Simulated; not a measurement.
Cartesian coordinates in Å:
```
C 1.1207 -0.9228 -0.8126
N 0.3230 0.2644 -1.0154
C -0.4420 0.6379 -0.0835
C -0.6223 -0.0308 1.2485
S -1.4361 2.0820 -0.2799
H 1.7041 -1.1192 -1.7119
H 1.8205 -0.8108 0.0251
H 0.5051 -1.8080 -0.6091
H 0.3347 -0.0770 1.7754
H -1.3411 0.4920 1.8786
H -0.9667 -1.0588 1.1062
H -0.9999 2.3512 -1.5214
```

Total charge 0; spin multiplicity 1.

Task: List the PBE/def2-TZVPP orbital energies in eV (the Gaussian-basis code of the program). (Best estimate.)

Result: the program gave: Occupied: -2395.96, -380.11, -270.78, -269.44, -269.31, -208.91, -155.08, -154.96, -154.82, -23.20, -19.45, -17.98, -16.84, -13.08, -11.89, -11.24, -11.19, -10.04, -9.80, -9.32, -8.58, -7.89, -5.74, -5.71. Lowest empty: -1.09, -0.53, 0.35, 1.00, 1.68, 1.90, 2.21, 2.39.
